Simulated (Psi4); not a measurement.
# C4H9Cl (SMILES CCCCCl) at B3LYP/6-31G(d) (spherical functions)

What is the energy change on altering one bond length of C4H9Cl at B3LYP/6-31G* (spherical functions)? 

The results are computed with Psi4 1.11.

## Step 1: The molecule

C4H9Cl has 14 atoms, charge 0, and is taken as a singlet. SMILES: `CCCCCl`. Geometry: relaxed at PBE0-D4/def2-TZVP. This is one conformer, not always the lowest.

Bond lengths: C1–C2 1.518 Å, C2–C3 1.519 Å, C3–C4 1.510 Å, C4–Cl5 1.790 Å, C1–H6 1.094 Å, C1–H7 1.093 Å, C1–H8 1.092 Å, C2–H9 1.094 Å, C2–H10 1.096 Å, C3–H11 1.095 Å, C3–H12 1.098 Å, C4–H13 1.091 Å, C4–H14 1.089 Å. Some angles: C1–C2–C3 112.5°, C2–C3–C4 114.4°, C3–C4–Cl5 112.2°, C1–C2–H9 109.9°, C1–C2–H10 109.8°, C3–C2–H9 109.1°, C3–C2–H10 109.1°, C2–C1–H6 111.4°, C2–C1–H7 111.1°, C2–C1–H8 111.4°.

## Step 2: The energy at B3LYP/6-31G(d) (spherical functions)

File c4h9cl.py:

```python
import psi4

psi4.set_memory(1600000000)
psi4.set_num_threads(1)
psi4.set_output_file('psi4.out', False)

m = psi4.geometry("""
0 1
C     -2.88069850     1.43524699     1.83700277
C     -1.16992944     0.77195312    -0.36887454
C      1.04539649    -0.87588806     0.41592872
C      2.78507836    -1.60910180    -1.72494201
Cl     4.39021173     1.06108122    -3.04245906
H     -3.66569074    -0.26210501     2.71761514
H     -1.84493962     2.47043896     3.29492647
H     -4.46126544     2.61745966     1.23493602
H     -0.45032174     2.50029664    -1.24476260
H     -2.25954553    -0.21013755    -1.83208948
H      2.14578401     0.06916398     1.89180482
H      0.33561536    -2.63805767     1.24948691
H      1.74913050    -2.48234424    -3.27829688
H      4.25660810    -2.90318625    -1.09585218
units bohr
symmetry c1
no_reorient
no_com
""")

options = {'reference': 'rks', 'puream': True, 'e_convergence': 1e-09, 'd_convergence': 1e-08, 'scf_type': 'pk', 'dft_radial_points': 99, 'dft_spherical_points': 590}
psi4.set_options(options)

result = psi4.energy("b3lyp/6-31G*", molecule=m)
print('E =', round(result, 9))
```

Launch:

```
$ python c4h9cl.py
```

psi4.out:

```text
[...]
  Running in c1 symmetry.
[...]
  Nuclear repulsion =  225.422265244858664
[...]
  Multiplicity = 1
[...]
  Nalpha       = 25
  Nbeta        = 25
[...]
    Number of basis functions: 92
[...]
   @RKS iter   1:  -617.68772141380191   -2.13026e-01   8.75315e-03 ADIIS/DIIS
[...]
   @RKS iter  12:  -618.04657200535269    2.27374e-13   2.96371e-09 DIIS
[...]
    Orbital Energies [Eh]
    ---------------------
    Doubly Occupied:
       1A   -101.507617     2A    -10.234136     3A    -10.186265
       4A    -10.175590     5A    -10.167458     6A     -9.440430
       7A     -7.203382     8A     -7.193815     9A     -7.193676
      10A     -0.859906    11A     -0.789705    12A     -0.718287
      13A     -0.632575    14A     -0.583208    15A     -0.481575
      16A     -0.461715    17A     -0.441692    18A     -0.424080
      19A     -0.391425    20A     -0.370217    21A     -0.353188
      22A     -0.340059    23A     -0.333033    24A     -0.291016
      25A     -0.288255
[...]
  @RKS Final Energy:  -618.04657200535269
   => Energetics <=
    Nuclear Repulsion Energy =            225.4222652448586643
    One-Electron Energy =               -1294.0140022788214083
    Two-Electron Energy =                 493.6539681969350681
    DFT Exchange-Correlation Energy =     -43.1088031683249753
    Empirical Dispersion Energy =           0.0000000000000000
    VV10 Nonlocal Energy =                  0.0000000000000000
    Total Energy =                       -618.0465720053526866
[...]
 Multipole Moments:
 ------------------------------------------------------------------------------------
     Multipole            Electronic (a.u.)      Nuclear  (a.u.)        Total (a.u.)
 ------------------------------------------------------------------------------------
 L = 1.  Multiply by 2.5417464519 to convert [e a0] to [Debye]
 Dipole X            :        -69.5848220           69.1180558           -0.4667662
 Dipole Y            :        -16.1019208           15.5331708           -0.5687500
 Dipole Z            :         48.2045609          -47.8293462            0.3752148
 Magnitude           :                                                    0.8259137
[...]
```

The script printed:

```text
E = -618.046572005
```

Wall time 42 s (1 thread of Intel Xeon Platinum 8375C at 2.90GHz (Ice Lake), shared host); peak memory 0.95 GiB.

## Step 3: The distorted shape at the same level

File c4h9cl.xyz:

```xyz
14
C4H9Cl
C     -1.399775     1.028971     0.832294
C     -0.494475     0.677971    -0.335006
C      0.677825    -0.194029     0.080294
C      1.598425    -0.582029    -1.052606
Cl     2.447825     0.830971    -1.749806
H     -1.939800    -0.138700     1.438100
H     -0.851675     1.576771     1.603794
H     -2.236175     1.654571     0.513694
H     -0.113675     1.592571    -0.798506
H     -1.071075     0.158271    -1.109306
H      1.260125     0.306071     0.861294
H      0.302225    -1.126529     0.521394
H      1.050225    -1.044129    -1.874606
H      2.377125    -1.266829    -0.719706
```

File c4h9cl_ase.py:

```python
import numpy as np
from ase.calculators.psi4 import Psi4
from ase.io import read

mol = read('c4h9cl.xyz')
calc = Psi4(atoms=mol, method='b3lyp', basis='6-31G*', memory='1600MB', num_threads=1, charge=0, multiplicity=1, label='psi4-calc')
calc.psi4.set_options({'puream': True, 'e_convergence': 1e-09, 'd_convergence': 1e-08, 'scf_type': 'pk', 'dft_radial_points': 99, 'dft_spherical_points': 590})
mol.calc = calc

print(f'energy: {mol.get_potential_energy():.6f} eV')
```

Launch:

```
$ python c4h9cl_ase.py
```

psi4-calc.dat:

```text
[...]
  Running in c1 symmetry.
[...]
  Nuclear repulsion =  224.315983995255266
[...]
  Multiplicity = 1
[...]
  Nalpha       = 25
  Nbeta        = 25
[...]
    Number of basis functions: 92
[...]
   @RKS iter   1:  -617.64356252599998   -2.78881e-01   8.75352e-03 ADIIS/DIIS
[...]
   @RKS iter  12:  -618.01097244203038   -1.13687e-12   3.68934e-09 DIIS
[...]
    Orbital Energies [Eh]
    ---------------------
    Doubly Occupied:
       1A   -101.508820     2A    -10.235155     3A    -10.198655
       4A    -10.187313     5A    -10.180458     6A     -9.441650
       7A     -7.204590     8A     -7.195038     9A     -7.194900
      10A     -0.861187    11A     -0.789973    12A     -0.715670
      13A     -0.627883    14A     -0.581607    15A     -0.480294
      16A     -0.463372    17A     -0.444817    18A     -0.416285
      19A     -0.391642    20A     -0.361164    21A     -0.354592
      22A     -0.341249    23A     -0.320779    24A     -0.292081
      25A     -0.288942
[...]
  @RKS Final Energy:  -618.01097244203038
   => Energetics <=
    Nuclear Repulsion Energy =            224.3159839952552659
    One-Electron Energy =               -1291.7501579409122314
    Two-Electron Energy =                 492.4575261651609139
    DFT Exchange-Correlation Energy =     -43.0343246615343986
    Empirical Dispersion Energy =           0.0000000000000000
    VV10 Nonlocal Energy =                  0.0000000000000000
    Total Energy =                       -618.0109724420303792
[...]
 Multipole Moments:
 ------------------------------------------------------------------------------------
     Multipole            Electronic (a.u.)      Nuclear  (a.u.)        Total (a.u.)
 ------------------------------------------------------------------------------------
 L = 1.  Multiply by 2.5417464519 to convert [e a0] to [Debye]
 Dipole X            :         10.2680622          -10.6563369           -0.3882748
 Dipole Y            :          2.1227713           -2.5843382           -0.4615669
 Dipole Z            :         -7.1507019            7.4412043            0.2905024
 Magnitude           :                                                    0.6694721
[...]
```

The script printed:

```text
energy: -16816.935138 eV
```

It took 43 s on 1 thread of Intel Xeon Platinum 8375C at 2.90GHz (Ice Lake), shared host; peak memory 0.97 GiB.

## Step 4: Outcome

Level: B3LYP/6-31G* (spherical functions).

| quantity | value |
| --- | --- |
| first shape: total energy | -618.04657 Eh |
| first shape: dipole moment | 2.10 D |
| first shape: HOMO energy | -7.84 eV |
| first shape: LUMO energy | 1.10 eV |
| first shape: HOMO–LUMO gap | 8.94 eV |
| distorted shape: total energy | -618.01097 Eh |
| distorted shape: dipole moment | 1.70 D |
| distorted shape: HOMO energy | -7.86 eV |
| distorted shape: LUMO energy | 1.06 eV |
| distorted shape: HOMO–LUMO gap | 8.92 eV |
| energy change with the C1–H6 bond stretched from 1.094 to 1.422 Å | 0.969 eV |

**Reading.** With the C1–H6 bond stretched from 1.094 to 1.422 Å the energy rises by 0.97 eV (22.3 kcal/mol). The first shape isn't relaxed at this level, so the change isn't measured from a minimum.
